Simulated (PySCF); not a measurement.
Structure problem from calculated spectra and properties.

Formula: C3H4FN.

* 13C NMR: chemical shifts (computed TMS as zero) by class: 119.5 (1 C), 79.4 (1 C), 19.8 (1 C) ppm [GIAO PBE0/pcSseg-1]
* NMR, other nuclei: isotropic shieldings of nuclei other than C and H, by class: -45 (1 N), 413 (1 F) ppm [GIAO PBE0/pcSseg-1]
* Rotational structure: rotational constants A, B, C: 27.902, 2.283, 2.168 GHz [PBE0-D3(BJ)/def2-SVP]
* XPS: C1s 292.8, C1s 292.9, C1s 294.1, N1s 405.6, F1s 693.3 eV [ΔSCF SCAN, pcX-2 on the ionised atom, pcseg-1 elsewhere, spin-free X2C]
* Dipole: 2.14 D [CAM-B3LYP/def2-SVPD]
* UV, first state: lowest singlet excitation: 7.62 eV (163 nm, f = 0.000) [TDDFT CAM-B3LYP/def2-SVPD]
* Triplet: lowest triplet excitation (Tamm–Dancoff): 6.28 eV [TDA CAM-B3LYP/def2-SVPD]
* Polarisability: 41.2 au [CAM-B3LYP/def2-SVPD]

Electronic properties: PySCF, gas phase, density fitting. Levels stand in brackets. Geometry: PBE0-D3(BJ)/def2-SVP, one conformer, isolated molecule. NMR classes are plain means over equivalent atoms (diastereotopic ones count apart unless rotation or inversion swaps them), as if these changed places fast.

Task: Propose a structure and show how it fits.

Result: Numbering: `[N:1]#[C:2][CH2:3][CH2:4][F:5]`. Its formula, C3H4FN, gives 2 degrees of unsaturation: 0 rings and 2 π bonds in the structure found. 3 carbons fall into 3 classes; from least to most shielded: nitrile carbon [C2] (119.5 ppm), sp3 C–F carbon [C4] (79.4 ppm), sp3 carbon next to a nitrile [C3] (19.8 ppm). The other shieldings belong to: -45 ppm, nitrile nitrogen [N1]; 413 ppm, alkyl fluorine [F5]. The core levels belong to: C1s 292.8 eV, nitrile carbon [C2]; C1s 292.9 eV, sp3 carbon next to a nitrile [C3]; C1s 294.1 eV, sp3 C–F carbon [C4]; N1s 405.6 eV, nitrile nitrogen [N1]; F1s 693.3 eV, alkyl fluorine [F5]. The hole state at 292.8 eV has ⟨S²⟩ = 0.82 against 0.75, so that value is less sure. The optimised geometry has point group Cs and is an asymmetric top. Structure: `N#CCCF`. Computed isomers that give other values at the same levels: `C[C@@H](F)C#N` (core binding energies: C1s 291.9, C1s 292.8, C1s 295.0, N1s 405.8, F1s 693.3 eV); `FC[C@H]1C=N1` (13C chemical shifts (computed TMS as zero) by class: 178.5 (1 C), 91.6 (1 C), 26.3 (1 C) ppm); `[H]/N=C\C(=C)F` (13C chemical shifts (computed TMS as zero) by class: 168.4 (1 C), 166.6 (1 C), 96.5 (1 C) ppm). The assignments are read from this structure; whether some other isomer fits the data as well wasn't checked.

Shape of the structure used: `[N:1]#[C:2][CH2:3][CH2:4][F:5]`: C2–C3–C4–F5 180°.

Timing: 7 timed runs behind this (inputs of 9 atoms) took 4.7 to 45 s of wall time each (median 8.3 s), on one thread (processor not recorded). Among them: PBE0/pcSseg-1 NMR shielding (3 runs), 4.7 to 8.3 s each; PBE0-D3(BJ)/def2-SVP geometry optimisation, 7.3 s; TDDFT CAM-B3LYP/def2-SVPD, 45 s. Each time covers all that its run computed.
